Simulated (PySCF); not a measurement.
Simulated absorption spectrum

Compound: 1,1-difluoro-2-chlorocyclopropane, C3H3ClF2.
Geometry (GFN2-xTB, Å), atoms numbered from 1 in this order:
```xyz
9
C3H3ClF2 angstrom
F     -1.1686   -0.2072    1.5097
C     -0.7513   -0.2642    0.2382
F     -1.7005   -0.8771   -0.4957
C      0.0404    0.8500   -0.3515
C      0.6839   -0.4979   -0.1030
Cl     1.8648   -0.6601    1.1819
H      0.3022    1.6599    0.3120
H     -0.1604    1.1415   -1.3707
H      0.9030   -1.1389   -0.9461
```

The calculation used TDDFT PBE0/def2-SVPD, vertical, gas phase, core orbitals frozen in the response in PySCF.

Each state is given a Gaussian of 0.3 eV full width at half maximum, with ε(max) = 2.175×10⁸ f / Δν̃ (Δν̃ the width in cm⁻¹). The width is an assumption, not a result. The curve ends short of the highest state used, and states not computed would add to its high-energy end.

E (eV), ε (L mol⁻¹ cm⁻¹) and a bar:
```
     6.22          1 
     6.31          5 
     6.40         29 
     6.49        104 #
     6.58        223 ###
     6.66        290 ####
     6.75        250 ###
     6.84        169 ##
     6.93        222 ###
     7.02        450 ######
     7.11        649 ########
     7.19        598 ########
     7.28        342 ####
     7.37        122 ##
     7.46         62 #
     7.55        199 ###
     7.64        620 ########
     7.72       1138 ##############
     7.81       1426 ##################
     7.90       1206 ###############
     7.99       1065 ##############
     8.08       1498 ###################
     8.16       2054 ##########################
     8.25       2362 ##############################
```

(1) Where are the band maxima, and which computed states make them?

(2) Coming from long wavelengths, where does ε first pass 100 L mol⁻¹ cm⁻¹?

(3) On this curve, what absorbance would a 10⁻⁴ mol/L sample give at 193 nm over a 1 cm path?

Results:

(1) 186 nm (6.67 eV), ε about 290, made up of S1 (100%); 174 nm (7.13 eV), ε about 660, made up of S2 (100%); 159 nm (7.81 eV), ε about 1400, made up of S3 (98%) (ε in L mol⁻¹ cm⁻¹; maxima over ε = 5, shares over 10%). At its high-energy end, 8.25 eV, the curve is still rising (ε about 2400, from S4 and S6). The states used: S1 6.67 eV (f 0.0032); S2 7.13 eV (f 0.0073); S3 7.80 eV (f 0.016); S4 8.18 eV (f 0.019); S5 8.29 eV (f 0.0016); S6 8.41 eV (f 0.018); S7 8.73 eV (f 0.018); S8 8.85 eV (f 0.033).

(2) At about 191 nm (6.49 eV), 0.19 eV below S1.

(3) 193 nm is 6.424 eV, where ε is about 43 L mol⁻¹ cm⁻¹, so A = ε c l ≈ 0.0043 (Beer–Lambert, with the gas-phase spectrum and the assumed width).

The TDDFT PBE0/def2-SVPD run behind this (9 atoms in its input) took 13 s of wall time on one thread (processor not recorded).
